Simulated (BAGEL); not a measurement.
**BNH4 (SMILES BN) at PBE0/def2-TZVPP (density fitting with qzvpp-jkfit)**

What is the energy change on altering one bond length of BNH4 at PBE0/def2-TZVPP (density fitting with qzvpp-jkfit)? 

Program for the calculation: BAGEL 1.2.2.

13 further runs of the same task are left out: 13 set aside as unsound or not needed.

## (1) The structure to begin with

BNH4: 6 atoms, total charge 0, spin state singlet. SMILES: `BN`. The shape is that of a PBE0-D4/def2-TZVP optimisation.

Bond lengths: B1–N2 1.385 Å, B1–H3 1.197 Å, B1–H4 1.197 Å, N2–H5 1.006 Å, N2–H6 1.006 Å. Angles: B1–N2–H5 123.2°, B1–N2–H6 123.2°, N2–B1–H3 119.0°, N2–B1–H4 119.0°, H5–N2–H6 113.5°, H3–B1–H4 122.0°.

## (2) The energy at PBE0/def2-TZVPP (density fitting with qzvpp-jkfit)

Contents of dft.json:

```json
{ "bagel": [

{
  "title": "molecule",
  "basis": "tzvpp",
  "df_basis": "qzvpp-jkfit",
  "angstrom": "true",
  "geometry": [
    { "atom": "B", "xyz": [      -0.128200,      -0.679600,      -0.025600 ] },
    { "atom": "N", "xyz": [       0.146100,       0.677400,       0.010800 ] },
    { "atom": "H", "xyz": [       0.225800,      -1.368000,       0.887500 ] },
    { "atom": "H", "xyz": [      -0.712000,      -1.128700,      -0.969200 ] },
    { "atom": "H", "xyz": [      -0.121600,       1.313700,      -0.720800 ] },
    { "atom": "H", "xyz": [       0.632000,       1.121400,       0.771300 ] }
  ]
},

{
  "title": "ks",
  "xc_func": "pbe0",
  "charge": 0
},

{
  "title": "print",
  "file": "orbitals.molden",
  "orbitals": "true"
}

]}
```

Started as:

```
$ BAGEL_NUM_THREADS=1 BAGEL dft.json > dft.out
```

Output:

```text
* using 1 threads per process

  ===============================================================
  ===============================================================

  *** Geometry ***

  { "atom" : "B", "xyz" : [     -0.242263,     -1.284258,     -0.048377 ] },
  { "atom" : "N", "xyz" : [      0.276089,      1.280100,      0.020409 ] },
  { "atom" : "H", "xyz" : [      0.426700,     -2.585145,      1.677132 ] },
  { "atom" : "H", "xyz" : [     -1.345485,     -2.132934,     -1.831523 ] },
  { "atom" : "H", "xyz" : [     -0.229791,      2.482533,     -1.362115 ] },
  { "atom" : "H", "xyz" : [      1.194307,      2.119139,      1.457546 ] },

  Number of auxiliary basis functions:      224

  Since a DF basis is specified, we compute 2- and 3-index integrals:
    o Being stored without compression. Storage requirement is 0.025 GB

  Number of basis functions:      118
  Number of electrons      :       16

    * METHOD: MOLECULE                             0.09

  *** Kohn-Sham DFT ***

    * Removing 8985 points whose weight is below 1.00e-10
    * Grid points: 80451

  === Nuclear Repulsion ===
    32.3160930479

       - DIIS with orbital gradients will be used.

  === KS iteration (pbe0 / tzvpp) ===
      0        -62.12738443          0.14987735           0.23
      1        -64.21641701          0.09579229           0.23
      2        -65.48630969          0.14161318           0.23
      3        -78.13463413          0.10323415           0.23
      4        -80.33973056          0.07083651           0.23
      5        -80.42886909          0.07023351           0.23
      6        -80.41611045          0.07042448           0.23
      7        -81.48924024          0.04280755           0.22
      8        -81.95294123          0.00653289           0.22
      9        -81.96479969          0.00081160           0.22
     10        -81.96500337          0.00018828           0.22
     11        -81.96501270          0.00001076           0.22
     12        -81.96501276          0.00000117           0.23
     13        -81.96501276          0.00000022           0.22
     14        -81.96501276          0.00000006           0.23
     15        -81.96501276          0.00000002           0.23
     16        -81.96501276          0.00000000           0.23
    * SCF iteration converged.

    * Permanent dipole moment:
           (   -0.153646,    -0.760666,    -0.020374) a.u.

    * METHOD: KS                                   4.32

    * METHOD: PRINT                                0.04

  ===============================================================
```

Run time: 4.8 s. Hardware: 1 thread of Arm Neoverse V1, shared host; peak memory 0.42 GiB.

## (3) The distorted shape

Contents of calc.json:

```json
{ "bagel": [

{
  "title": "molecule",
  "basis": "tzvpp",
  "df_basis": "qzvpp-jkfit",
  "angstrom": true,
  "geometry": [
    { "atom": "B", "xyz": [   -0.169352,   -0.883187,   -0.031061 ] },
    { "atom": "N", "xyz": [    0.146100,    0.677400,    0.010800 ] },
    { "atom": "H", "xyz": [    0.184648,   -1.571587,    0.882039 ] },
    { "atom": "H", "xyz": [   -0.753152,   -1.332287,   -0.974661 ] },
    { "atom": "H", "xyz": [   -0.121600,    1.313700,   -0.720800 ] },
    { "atom": "H", "xyz": [    0.632000,    1.121400,    0.771300 ] }
  ]
},
{ "title": "ks", "xc_func": "pbe0" },
{ "title": "print", "file": "orbitals.molden", "orbitals": true }

]}
```

Started as:

```
$ BAGEL_NUM_THREADS=1 BAGEL calc.json > calc.out
```

Output:

```text
* using 1 threads per process

  ===============================================================
  ===============================================================

  *** Geometry ***

  { "atom" : "B", "xyz" : [     -0.320029,     -1.668982,     -0.058697 ] },
  { "atom" : "N", "xyz" : [      0.276089,      1.280100,      0.020409 ] },
  { "atom" : "H", "xyz" : [      0.348934,     -2.969869,      1.666812 ] },
  { "atom" : "H", "xyz" : [     -1.423251,     -2.517658,     -1.841842 ] },
  { "atom" : "H", "xyz" : [     -0.229791,      2.482533,     -1.362115 ] },
  { "atom" : "H", "xyz" : [      1.194307,      2.119139,      1.457546 ] },

  Number of auxiliary basis functions:      224

  Since a DF basis is specified, we compute 2- and 3-index integrals:
    o Being stored without compression. Storage requirement is 0.025 GB

  Number of basis functions:      118
  Number of electrons      :       16

    * METHOD: MOLECULE                             0.09

  *** Kohn-Sham DFT ***

    * Removing 8608 points whose weight is below 1.00e-10
    * Grid points: 80828

  === Nuclear Repulsion ===
    30.0578892934

       - DIIS with orbital gradients will be used.

  === KS iteration (pbe0 / tzvpp) ===
      0        -63.47619161          0.13974692           0.22
      1        -64.05580342          0.08768298           0.23
      2        -64.61266768          0.13529177           0.23
      3        -75.96533949          0.10983342           0.24
      4        -79.16223437          0.08722209           0.22
      5        -77.55432700          0.10411814           0.23
      6        -74.80402641          0.11769325           0.23
      7        -72.64537626          0.11636888           0.23
      8        -81.76618334          0.02143700           0.23
      9        -81.91603627          0.00767752           0.23
     10        -81.93210337          0.00494710           0.23
     11        -81.94051228          0.00019659           0.23
     12        -81.94053312          0.00008732           0.23
     13        -81.94053573          0.00003276           0.23
     14        -81.94053602          0.00000622           0.24
     15        -81.94053603          0.00000099           0.23
     16        -81.94053603          0.00000015           0.23
     17        -81.94053603          0.00000002           0.23
     18        -81.94053603          0.00000000           0.23
    * SCF iteration converged.

    * Permanent dipole moment:
           (   -0.099289,    -0.491723,    -0.013163) a.u.

    * METHOD: KS                                   4.82

    * METHOD: PRINT                                0.04

  ===============================================================
```

Run time: 5.1 s. Hardware: 1 thread of Arm Neoverse V1, shared host; peak memory 0.43 GiB.

## (4) Results

Level: PBE0/def2-TZVPP (density fitting with qzvpp-jkfit).

| quantity | value |
| --- | --- |
| first shape: total energy | -81.96501 Eh |
| first shape: dipole moment | 1.97 D |
| first shape: HOMO energy | -8.70 eV |
| first shape: LUMO energy | 0.23 eV |
| first shape: HOMO–LUMO gap | 8.92 eV |
| distorted shape: total energy | -81.94054 Eh |
| distorted shape: dipole moment | 1.28 D |
| distorted shape: HOMO energy | -7.86 eV |
| distorted shape: LUMO energy | -0.56 eV |
| distorted shape: HOMO–LUMO gap | 7.30 eV |
| energy change with the B1–N2 bond stretched from 1.385 to 1.593 Å | 0.666 eV |

With the B1–N2 bond stretched from 1.385 to 1.593 Å the energy rises by 0.67 eV (15.4 kcal/mol).
